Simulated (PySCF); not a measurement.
**NH3: NMR shifts at several levels of theory**

How much do the NMR shifts of NH3 (`N`) depend on the level of theory, and what does each level cost?

Programs: PySCF 2.14.0, with density-fitted response routines of our own. Each step states its level of theory. These are calculated values for one molecule in the gas phase, unless marked as measured. Atoms are numbered from 0 throughout.

## 1. The molecule as given

4 atoms, charge 0, multiplicity 1; geometry from: GFN2-xTB.

Bonds of the start (Å): N0–H1 1.01, N0–H2 1.01, N0–H3 1.01.

## 2. Shielding tensors: mPW1PW91/6-31G*

What the job is given:

```
{"job": {"kind": "nmr", "xc": "mPW1PW91", "basis": "6-31G*", "pop": false}, "charge": 0, "multiplicity": 1}
N      0.005567     0.002694     0.269341
H      0.924501    -0.196064    -0.106804
H     -0.630350    -0.700539    -0.086466
H     -0.289484     0.898682    -0.098925
```

Level: GIAO mPW1PW91/6-31G* NMR shielding, non-relativistic, gas phase.

The run is started by

```sh
> OMP_NUM_THREADS=1 python probes_run.py task.json out
```

This one command runs all jobs of the session in turn.

The log of the run:

```text
coarse grid: 2928 points
cycle   1  E = -56.5086662730  dE = -7.888e-02  |g| = 3.849e-01  |ddm| = 1.447e+00
cycle   2  E = -56.4965917374  dE =  1.207e-02  |g| = 4.512e-01  |ddm| = 5.803e-01
cycle   3  E = -56.5409243571  dE = -4.433e-02  |g| = 1.906e-02  |ddm| = 3.232e-01
cycle   4  E = -56.5410001897  dE = -7.583e-05  |g| = 1.024e-03  |ddm| = 1.499e-02
cycle   5  E = -56.5410004185  dE = -2.288e-07  |g| = 1.506e-04  |ddm| = 1.117e-03
final grid: 27112 points
cycle   6  E = -56.5300746751  dE = -3.967e-06  |g| = 4.578e-03  |ddm| = 6.476e-03
cycle   7  E = -56.5300723640  dE =  2.311e-06  |g| = 5.721e-03  |ddm| = 7.299e-03
cycle   8  E = -56.5300793123  dE = -6.948e-06  |g| = 6.859e-05  |ddm| = 3.805e-03
cycle   9  E = -56.5300793137  dE = -1.382e-09  |g| = 1.507e-05  |ddm| = 9.377e-05
cycle  10  E = -56.5300793138  dE = -7.864e-11  |g| = 1.180e-06  |ddm| = 3.342e-05
converged SCF energy = -56.5300793138

GIAO shielding tensors (ppm)
atom      isotropic    diamagn.    paramagn.     s11        s22        s33       span
  0 N      260.541     318.354     -57.813    232.747    274.429    274.448     41.701
  1 H       32.793      30.084       2.709     27.201     28.337     42.840     15.639
  2 H       32.790      30.083       2.707     27.200     28.335     42.836     15.636
  3 H       32.791      30.083       2.708     27.200     28.335     42.837     15.637
```

Wall time 0.4 s (1 thread, shared host).

The references, computed at this level on geometries of the same kind, shield at (ppm): 1H TMS 32.45, 15N NH3 260.5. Their shielding less the atom's gives the shift. The references are single molecules in the gas phase, so shifts against H2O, NH3, PH3, H3PO4 or CFCl3 are not on the usual liquid scales and can be off by tens of ppm. This molecule is itself the reference for 15N, where its shift is zero by definition. Atoms listed in one row are averaged.

| atoms | environment | σ (ppm) | δ (ppm) |
| --- | --- | --- | --- |
| H1, H2, H3 | hydrogen on a nitrogen | 32.79 | -0.34 |
| N0 | nitrogen bonded to 3 H | 260.5 | 0.0 |

## 3. NMR shieldings: WP04/6-31G*

What the job is given:

```
{"job": {"kind": "nmr", "xc": "WP04", "basis": "6-31G*", "pop": false}, "charge": 0, "multiplicity": 1}
N      0.005567     0.002694     0.269341
H      0.924501    -0.196064    -0.106804
H     -0.630350    -0.700539    -0.086466
H     -0.289484     0.898682    -0.098925
```

With the program's defaults for keys left out, this is: GIAO WP04/6-31G* NMR shielding, non-relativistic, gas phase.

The log of the run:

```text
coarse grid: 2928 points
cycle   1  E = -57.8459673574  dE = -4.267e-02  |g| = 5.818e-01  |ddm| = 1.490e+00
cycle   2  E = -57.7807105772  dE =  6.526e-02  |g| = 7.831e-01  |ddm| = 9.778e-01
cycle   3  E = -57.9196138693  dE = -1.389e-01  |g| = 1.996e-02  |ddm| = 5.996e-01
cycle   4  E = -57.9197035931  dE = -8.972e-05  |g| = 2.370e-03  |ddm| = 1.980e-02
cycle   5  E = -57.9197048144  dE = -1.221e-06  |g| = 3.075e-04  |ddm| = 2.380e-03
final grid: 27112 points
cycle   6  E = -57.9060962424  dE = -3.878e-06  |g| = 6.136e-03  |ddm| = 7.571e-03
cycle   7  E = -57.9060883552  dE =  7.887e-06  |g| = 8.675e-03  |ddm| = 1.052e-02
cycle   8  E = -57.9061045409  dE = -1.619e-05  |g| = 7.563e-05  |ddm| = 5.913e-03
cycle   9  E = -57.9061045421  dE = -1.163e-09  |g| = 1.621e-05  |ddm| = 4.785e-05
cycle  10  E = -57.9061045422  dE = -6.334e-11  |g| = 7.729e-07  |ddm| = 1.917e-05
converged SCF energy = -57.9061045422

GIAO shielding tensors (ppm)
atom      isotropic    diamagn.    paramagn.     s11        s22        s33       span
  0 N      248.423     319.260     -70.837    221.741    261.755    261.774     40.034
  1 H       32.810      30.204       2.606     27.441     28.869     42.120     14.679
  2 H       32.807      30.203       2.604     27.439     28.866     42.115     14.676
  3 H       32.808      30.203       2.605     27.440     28.866     42.117     14.677
```

Run time: 0.2 s. Hardware: 1 thread, shared host.

Key values: δ N0 0.0, H1 -0.14 ppm (means over like atoms).

## 4. Nuclear shieldings: B97-2/6-31G*

What the job is given:

```
{"job": {"kind": "nmr", "xc": "B97-2", "basis": "6-31G*", "pop": false}, "charge": 0, "multiplicity": 1}
N      0.005567     0.002694     0.269341
H      0.924501    -0.196064    -0.106804
H     -0.630350    -0.700539    -0.086466
H     -0.289484     0.898682    -0.098925
```

With the program's defaults for keys left out, this is: GIAO B97-2/6-31G* NMR shielding, non-relativistic, gas phase.

The log of the run:

```text
coarse grid: 2928 points
cycle   1  E = -56.5040168846  dE = -7.627e-02  |g| = 3.912e-01  |ddm| = 1.451e+00
cycle   2  E = -56.4884890476  dE =  1.553e-02  |g| = 4.728e-01  |ddm| = 6.073e-01
cycle   3  E = -56.5374784439  dE = -4.899e-02  |g| = 1.868e-02  |ddm| = 3.435e-01
cycle   4  E = -56.5375520670  dE = -7.362e-05  |g| = 1.075e-03  |ddm| = 1.530e-02
cycle   5  E = -56.5375523111  dE = -2.441e-07  |g| = 1.658e-04  |ddm| = 1.126e-03
final grid: 27112 points
cycle   6  E = -56.5253361094  dE = -6.909e-06  |g| = 2.155e-03  |ddm| = 5.683e-03
cycle   7  E = -56.5253355897  dE =  5.197e-07  |g| = 2.746e-03  |ddm| = 3.687e-03
cycle   8  E = -56.5253371973  dE = -1.608e-06  |g| = 6.031e-05  |ddm| = 1.849e-03
cycle   9  E = -56.5253371983  dE = -9.901e-10  |g| = 1.651e-05  |ddm| = 7.088e-05
converged SCF energy = -56.5253371983

GIAO shielding tensors (ppm)
atom      isotropic    diamagn.    paramagn.     s11        s22        s33       span
  0 N      259.372     318.350     -58.977    231.708    273.196    273.214     41.507
  1 H       32.864      30.166       2.698     27.313     28.480     42.799     15.486
  2 H       32.861      30.164       2.697     27.311     28.477     42.795     15.483
  3 H       32.862      30.165       2.697     27.312     28.477     42.796     15.484
```

Run time: 0.2 s. Hardware: 1 thread, shared host.

This run: δ N0 0.0, H1 -0.33 ppm (means over like atoms).

## 5. Shielding tensors: BHandHLYP/6-31G*

What the job is given:

```
{"job": {"kind": "nmr", "xc": "BHandHLYP", "basis": "6-31G*", "pop": false}, "charge": 0, "multiplicity": 1}
N      0.005567     0.002694     0.269341
H      0.924501    -0.196064    -0.106804
H     -0.630350    -0.700539    -0.086466
H     -0.289484     0.898682    -0.098925
```

Level: GIAO BHandHLYP/6-31G* NMR shielding, non-relativistic, gas phase.

The log of the run:

```text
coarse grid: 2928 points
cycle   1  E = -56.4915487719  dE = -1.024e-01  |g| = 3.167e-01  |ddm| = 1.440e+00
cycle   2  E = -56.4982119661  dE = -6.663e-03  |g| = 2.722e-01  |ddm| = 3.885e-01
cycle   3  E = -56.5139092705  dE = -1.570e-02  |g| = 1.880e-02  |ddm| = 1.895e-01
cycle   4  E = -56.5139867603  dE = -7.749e-05  |g| = 2.023e-03  |ddm| = 1.433e-02
cycle   5  E = -56.5139881457  dE = -1.385e-06  |g| = 2.312e-04  |ddm| = 2.730e-03
final grid: 27112 points
cycle   6  E = -56.5076624556  dE = -1.856e-06  |g| = 1.965e-03  |ddm| = 2.914e-03
cycle   7  E = -56.5076625842  dE = -1.286e-07  |g| = 1.908e-03  |ddm| = 2.778e-03
cycle   8  E = -56.5076633479  dE = -7.637e-07  |g| = 5.377e-05  |ddm| = 1.217e-03
cycle   9  E = -56.5076633499  dE = -2.050e-09  |g| = 7.053e-06  |ddm| = 1.587e-04
cycle  10  E = -56.5076633500  dE = -5.406e-11  |g| = 1.924e-06  |ddm| = 3.424e-05
converged SCF energy = -56.5076633500

GIAO shielding tensors (ppm)
atom      isotropic    diamagn.    paramagn.     s11        s22        s33       span
  0 N      260.687     318.312     -57.625    233.807    274.117    274.136     40.329
  1 H       32.769      30.083       2.687     27.133     28.311     42.863     15.730
  2 H       32.766      30.081       2.685     27.132     28.308     42.858     15.727
  3 H       32.767      30.081       2.686     27.132     28.309     42.860     15.727
```

It took 0.2 s on 1 thread, shared host.

Key values: δ N0 0.0, H1 -0.14 ppm (means over like atoms).

## 6. Shielding tensors: CAM-B3LYP/6-31G*

What the job is given:

```
{"job": {"kind": "nmr", "xc": "CAM-B3LYP", "basis": "6-31G*", "pop": false}, "charge": 0, "multiplicity": 1}
N      0.005567     0.002694     0.269341
H      0.924501    -0.196064    -0.106804
H     -0.630350    -0.700539    -0.086466
H     -0.289484     0.898682    -0.098925
```

Method: GIAO CAM-B3LYP/6-31G* NMR shielding, non-relativistic, gas phase.

The log of the run:

```text
coarse grid: 2928 points
cycle   1  E = -56.4973847758  dE = -9.646e-02  |g| = 3.522e-01  |ddm| = 1.447e+00
cycle   2  E = -56.5009562907  dE = -3.572e-03  |g| = 3.374e-01  |ddm| = 4.534e-01
cycle   3  E = -56.5247514254  dE = -2.380e-02  |g| = 1.926e-02  |ddm| = 2.231e-01
cycle   4  E = -56.5248304961  dE = -7.907e-05  |g| = 2.238e-03  |ddm| = 1.601e-02
cycle   5  E = -56.5248319873  dE = -1.491e-06  |g| = 2.828e-04  |ddm| = 3.051e-03
final grid: 27112 points
cycle   6  E = -56.5153162549  dE = -3.081e-06  |g| = 2.853e-03  |ddm| = 4.053e-03
cycle   7  E = -56.5153161798  dE =  7.519e-08  |g| = 3.011e-03  |ddm| = 3.944e-03
cycle   8  E = -56.5153180522  dE = -1.872e-06  |g| = 5.578e-05  |ddm| = 1.873e-03
cycle   9  E = -56.5153180540  dE = -1.847e-09  |g| = 8.977e-06  |ddm| = 1.419e-04
cycle  10  E = -56.5153180541  dE = -8.417e-11  |g| = 2.845e-06  |ddm| = 4.300e-05
converged SCF energy = -56.5153180541

GIAO shielding tensors (ppm)
atom      isotropic    diamagn.    paramagn.     s11        s22        s33       span
  0 N      261.429     317.166     -55.737    233.743    275.262    275.282     41.538
  1 H       32.751      30.024       2.727     27.122     28.318     42.814     15.692
  2 H       32.748      30.023       2.725     27.120     28.315     42.809     15.689
  3 H       32.749      30.023       2.726     27.121     28.316     42.810     15.690
```

Run time: 0.3 s. Hardware: 1 thread, shared host.

In short: δ N0 0.0, H1 -0.28 ppm (means over like atoms).

## 7. NMR shieldings: wB97X-D/6-31G*

What the job is given:

```
{"job": {"kind": "nmr", "xc": "wB97X-D", "basis": "6-31G*", "pop": false}, "charge": 0, "multiplicity": 1}
N      0.005567     0.002694     0.269341
H      0.924501    -0.196064    -0.106804
H     -0.630350    -0.700539    -0.086466
H     -0.289484     0.898682    -0.098925
```

Level: GIAO wB97X-D/6-31G* NMR shielding, non-relativistic, gas phase.

The log of the run:

```text
coarse grid: 2928 points
cycle   1  E = -56.5117671877  dE = -1.123e-01  |g| = 3.457e-01  |ddm| = 1.448e+00
cycle   2  E = -56.5209535138  dE = -9.186e-03  |g| = 2.886e-01  |ddm| = 4.073e-01
cycle   3  E = -56.5381956520  dE = -1.724e-02  |g| = 2.004e-02  |ddm| = 1.865e-01
cycle   4  E = -56.5382821178  dE = -8.647e-05  |g| = 2.346e-03  |ddm| = 1.479e-02
cycle   5  E = -56.5382843942  dE = -2.276e-06  |g| = 2.485e-04  |ddm| = 3.901e-03
final grid: 27112 points
cycle   6  E = -56.5279993235  dE = -2.352e-05  |g| = 5.502e-03  |ddm| = 1.523e-02
cycle   7  E = -56.5280008225  dE = -1.499e-06  |g| = 5.067e-03  |ddm| = 6.645e-03
cycle   8  E = -56.5280061146  dE = -5.292e-06  |g| = 1.758e-04  |ddm| = 3.138e-03
cycle   9  E = -56.5280061367  dE = -2.207e-08  |g| = 3.062e-05  |ddm| = 4.624e-04
cycle  10  E = -56.5280061378  dE = -1.100e-09  |g| = 1.069e-05  |ddm| = 1.485e-04
cycle  11  E = -56.5280061379  dE = -1.266e-10  |g| = 1.527e-06  |ddm| = 6.861e-05
converged SCF energy = -56.5280061379

GIAO shielding tensors (ppm)
atom      isotropic    diamagn.    paramagn.     s11        s22        s33       span
  0 N      261.619     318.678     -57.059    233.940    275.452    275.465     41.525
  1 H       32.782      30.147       2.636     27.172     28.307     42.868     15.696
  2 H       32.781      30.147       2.634     27.172     28.306     42.864     15.693
  3 H       32.781      30.146       2.635     27.172     28.305     42.865     15.693
```

It took 0.3 s on 1 thread, shared host.

Key values: δ N0 0.0, H1 -0.26 ppm (means over like atoms).

(Continued in part 2 of 2.)
